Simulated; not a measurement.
Compare A (`C=C/C=C/C`) with its isomer B (`C=C=CCC`).

Calculated with an electronic-structure code (gas phase, PBE0-D4/def2-TZVP geometries, no zero-point term in ΔE). CBS: MP2 limit from def2 TZ/QZ plus the TZ coupled-cluster correction, frozen cores. DFT in def2-TZVPP. B3LYP here is the variant with VWN-RPA as its local correlation; programs differ in this. One conformer a species, not always the lowest.

Problem. Which isomer does CCSD(T)/CBS put lower? Give the gap. (Best estimate.)

Solution. The calculation gave: A, by 15.3 kcal/mol.

Problem. Give E(B) − E(A) in kcal/mol with MP2/def2-TZVPP, CCSD(T)/def2-TZVPP, HF/def2-TZVPP, r2SCAN-D4, B3LYP-D4, B2PLYP, B3LYP. (Best estimate.)

Solution. Computed: MP2/def2-TZVPP 15.4, CCSD(T)/def2-TZVPP 15.2, HF/def2-TZVPP 15.9, r2SCAN-D4 14.7, B3LYP-D4 14.8, B2PLYP 15.0, B3LYP 14.7. None reverses the order clearly.

Problem. Does the order hold for the free energy at 298.15 K (harmonic terms from PBE0-D4)? (Best estimate.)

Solution. Computed: Yes: G(B) − G(A) = +14.6 kcal/mol, for one conformer each.

Largest T1 diagnostic: 0.011.

Leaving LDA and LC-ωPBE aside and taking each functional with its dispersion term where it has one, the values, not all of them listed here, spread over 1.7 kcal/mol, from ωB97M-V to BHLYP-D4. From BLYP to BHLYP (50 % exact exchange), in def2-TZVPP and without D4, E(B) − E(A) moves by +1.0 kcal/mol.

Wall-clock times of runs on species here (13 atoms): LC-wPBE/def2-TZVPP single point (2 runs), 2.2 s each; B3LYP-D4/def2-TZVPP single point (2 runs), 4 to 4.1 s each; wB97M-V/def2-TZVPP single point (2 runs), 10 to 11 s each; CCSD(T)/def2-TZVPP single point (2 runs), 2.5 to 2.8 min each. They ran on 4 threads of Arm Neoverse V1 or Arm Neoverse V2 (where recorded). Some hosts were shared, so the times are rough. The program was a development build.
